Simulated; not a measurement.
Ideal-gas functions of CH5FSi (`FC[SiH3]`) at 500 K and 1 bar, from a frequency run at PBE0-D4/def2-TZVP.

Molar mass 64.13 g/mol, point group Cs (symmetry number 1), electronic degeneracy 1, moments of inertia 18.382, 100.942, 110.231 u Å². Harmonic wavenumbers (cm⁻¹, unscaled): 151, 234, 494, 575, 742, 858, 913, 935, 946, 1066, 1249, 1318, 1464, 2223, 2240, 2245, 3042, 3094.

Use S(trans) = R[1.5 ln M + 2.5 ln T − 1.1517]; rotational temperatures θ = 24.2544 K / I; S(rot) = R[ln(√π/σ · √(T³/θAθBθC)) + 1.5]; for each mode x = 1.438777 ν̃/T, S = R[x/(eˣ − 1) − ln(1 − e⁻ˣ)] and H = RT x/(eˣ − 1); 1 cm⁻¹ = 0.0119627 kJ/mol; R = 8.31446 J/(mol·K).

By hand: the entropy, in J/(mol·K).

Translation 171.5. Rotation: θ = 1.3195, 0.2403, 0.22 K, giving 105.8. Vibration, mode by mode: 15.31, 11.76, 6.06, 5.02, 3.43, 2.63, 2.33, 2.21, 2.16, 1.64, 1.08, 0.92, 0.65, 0.10, 0.10, 0.10, 0.01, 0.01, in all 55.5. Electronic 0.0. Sum 332.8 J/(mol·K).

By hand: H − E and G − E in kJ/mol, counted from the electronic energy.

Zero-point energy ½ × 23789 × 0.0119627 = 142.3; thermal vibration 16.2; translation, rotation and pV give 4 RT = 16.6. H − E = 175.1 kJ/mol, and G − E = 175.1 − 500 × 332.8/1000 = 8.7 kJ/mol.

Vibration gives 17 % of the entropy.

Wall times of runs on this molecule (8 atoms): PBE0-D4/def2-TZVP relaxation, 13 s; PBE0-D4/def2-TZVP vibrational analysis, 55 s. They ran on 2 threads of Arm Neoverse V2. The hosts were shared with other jobs. The program was a development build.
